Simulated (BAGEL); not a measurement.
**PH2 (SMILES [PH2]) at NEVPT2(7,6)/cc-pVTZ (density fitting with cc-pvqz-jkfit)**

What is the vertical doublet–quartet gap of PH2 at NEVPT2(7,6)/cc-pVTZ (density fitting with cc-pvqz-jkfit)? 

The calculation is run with BAGEL 1.2.2.

3 further runs of the same task are left out: 1 that didn't finish, 2 set aside as unsound or not needed.

## 1. The molecule

PH2: 3 atoms, total charge 0, spin state doublet. As SMILES, `[PH2]`. The shape is that of a PBE0-D4/def2-TZVP optimisation.

Bond lengths: P1–H2 1.424 Å, P1–H3 1.424 Å. Angles: H2–P1–H3 91.5°.

## 2. The energy at NEVPT2(7,6)/cc-pVTZ (density fitting with cc-pvqz-jkfit)

Input file calc.json:

```json
{ "bagel" : [

{
  "title" : "molecule",
  "basis" : "cc-pvtz.json",
  "df_basis" : "cc-pvqz-jkfit",
  "angstrom" : true,
  "geometry" : [
    { "atom" : "P", "xyz" : [       0.525730,      -0.309370,       0.258210 ] },
    { "atom" : "H", "xyz" : [       0.114640,       1.051490,       0.176750 ] },
    { "atom" : "H", "xyz" : [      -0.640370,      -0.742120,      -0.434970 ] }
  ]
},

{ "title" : "hf", "charge" : 1 },

{ "title" : "casscf", "nstate" : 1, "nact" : 6, "nclosed" : 5, "nspin" : 1, "maxiter" : 200, "natocc" : true },

{ "title" : "nevpt2", "nstate" : 1, "nact" : 6, "nclosed" : 5, "nspin" : 1, "maxiter" : 200, "natocc" : true, "ncore" : 5 },

{ "title" : "print", "file" : "orbitals.molden", "orbitals" : true }

]}
```

The basis set cc-pVTZ is read from a file made from the Basis Set Exchange's data (not shown).

Started as:

```
$ BAGEL_NUM_THREADS=1 BAGEL calc.json > calc.out
```

Log:

```text
* using 1 threads per process

  ===============================================================
  ===============================================================

  *** Geometry ***

  { "atom" : "P", "xyz" : [      0.993486,     -0.584625,      0.487946 ] },
  { "atom" : "H", "xyz" : [      0.216638,      1.987028,      0.334009 ] },
  { "atom" : "H", "xyz" : [     -1.210124,     -1.402404,     -0.821974 ] },

  Number of auxiliary basis functions:      250

  Since a DF basis is specified, we compute 2- and 3-index integrals:
    o Being stored without compression. Storage requirement is 0.008 GB

  Number of basis functions:       62
  Number of electrons      :       17

    * METHOD: MOLECULE                             0.05

  *** RHF ***

  === Nuclear Repulsion ===
    11.4083856825

      * DIIS with orbital gradients will be used.

[... 6 lines left out ...]
    * SCF iteration converged.
[... 1 line left out ...]
    * Permanent dipole moment:
[... 22 lines left out ...]
    * Second-order optimization converged. *
[... 5 lines left out ...]
      0  0      -341.88059594     1.20e-02      0.00
      1  0      -341.91550876     2.50e-03      0.00
      2  0      -341.91658930     4.24e-04      0.00
[... 9 lines of this table left out ...]
     12  0 *    -341.91663005     7.98e-11      0.00

     * ci vector, state   0, <S^2> = 0.7500
       222a..     0.9841238402
       22.a2.     0.0738376572
       2.2a2.     0.0543348113
       2ababa    -0.0518696122
       22.a.2     0.0515519639
       2baaab    -0.0508037203
       2baaba    -0.0506633609

    * METHOD: CASSCF                               2.10

    * freezing 5 orbitals

  === DF-NEVPT2 calculation ===

    * 3-index integral transformation done
    * assembly done

      NEVPT2 correlation energy:   -0.1071581044      0.01

          (+0)      0.0000000000
          (+0)'     0.0000000000
          (+1)      0.0000000000
          (+1)'     0.0000000000
          (+2)      0.0000000000
          (-1)      0.0000000000
          (-1)'    -0.0441837722
          (-2)     -0.0629743322

      NEVPT2 total energy:       -342.0237881569

    * METHOD: NEVPT2                               0.26

    * METHOD: PRINT                                0.01

  ===============================================================
```

Wall time 2.7 s (1 thread of Arm Neoverse V2, shared host).

## 3. The quartet, same level

Input file input.json:

```json
{ "bagel": [

{
  "title": "molecule",
  "basis": "cc-pvtz.json",
  "df_basis": "cc-pvqz-jkfit",
  "angstrom": "true",
  "geometry": [
    { "atom": "P", "xyz": [    0.525730,   -0.309370,    0.258210 ] },
    { "atom": "H", "xyz": [    0.114640,    1.051490,    0.176750 ] },
    { "atom": "H", "xyz": [   -0.640370,   -0.742120,   -0.434970 ] }
  ]
},
{
  "title": "hf",
  "charge": 1
},
{
  "title": "casscf",
  "nstate": 1,
  "nact": 6,
  "nclosed": 5,
  "nspin": 3,
  "maxiter": 200,
  "natocc": "true"
},
{
  "title": "nevpt2",
  "nstate": 1,
  "nact": 6,
  "nclosed": 5,
  "nspin": 3,
  "maxiter": 200,
  "natocc": "true",
  "ncore": 5
},
{
  "title": "print",
  "file": "orbitals.molden",
  "orbitals": "true"
}

]}
```

The basis set cc-pVTZ is read from a file made from the Basis Set Exchange's data (not shown).

Started as:

```
$ BAGEL_NUM_THREADS=1 BAGEL input.json > input.out
```

Log:

```text
* using 1 threads per process

  ===============================================================
  ===============================================================

  *** Geometry ***

  { "atom" : "P", "xyz" : [      0.993486,     -0.584625,      0.487946 ] },
  { "atom" : "H", "xyz" : [      0.216638,      1.987028,      0.334009 ] },
  { "atom" : "H", "xyz" : [     -1.210124,     -1.402404,     -0.821974 ] },

  Number of auxiliary basis functions:      250

  Since a DF basis is specified, we compute 2- and 3-index integrals:
    o Being stored without compression. Storage requirement is 0.008 GB

  Number of basis functions:       62
  Number of electrons      :       17

    * METHOD: MOLECULE                             0.05

  *** RHF ***

  === Nuclear Repulsion ===
    11.4083856825

      * DIIS with orbital gradients will be used.

[... 6 lines left out ...]
    * SCF iteration converged.
[... 1 line left out ...]
    * Permanent dipole moment:
[... 22 lines left out ...]
    * Second-order optimization converged. *
[... 1 line left out ...]
     guess   0:   closed 11....               open ..111.

  === FCI iteration ===

      0  0      -341.67693122     1.49e-02      0.00
      1  0      -341.69659278     2.37e-03      0.00
      2  0      -341.69713687     5.73e-04      0.00
[... 8 lines of this table left out ...]
     11  0 *    -341.69717039     7.90e-11      0.00

     * ci vector, state   0, <S^2> = 3.7500
       22aaa.    -0.9870179894
       2a2a.a     0.0934242834
       2.aaa2    -0.0598610855
       2aaa.2     0.0510517613

    * METHOD: CASSCF                               0.97

    * freezing 5 orbitals

  === DF-NEVPT2 calculation ===

    * 3-index integral transformation done
    * assembly done

      NEVPT2 correlation energy:   -0.0997243657      0.01

          (+0)      0.0000000000
          (+0)'     0.0000000000
          (+1)      0.0000000000
          (+1)'     0.0000000000
          (+2)      0.0000000000
          (-1)      0.0000000000
          (-1)'    -0.0391934880
          (-2)     -0.0605308777

      NEVPT2 total energy:       -341.7968947544

    * METHOD: NEVPT2                               0.25

    * METHOD: PRINT                                0.01

  ===============================================================
```

It took 1.6 s on 1 thread of Arm Neoverse V2, shared host.

## 4. Summary of results

Level: NEVPT2(7,6)/cc-pVTZ (density fitting with cc-pvqz-jkfit), 5 core orbitals frozen.

| quantity | value |
| --- | --- |
| doublet: total energy | -342.02379 Eh |
| quartet: total energy | -341.79689 Eh |
| vertical energy of the quartet above the doublet | 6.174 eV |

What this shows: At this shape the quartet lies 6.17 eV (596 kJ/mol) above the doublet.
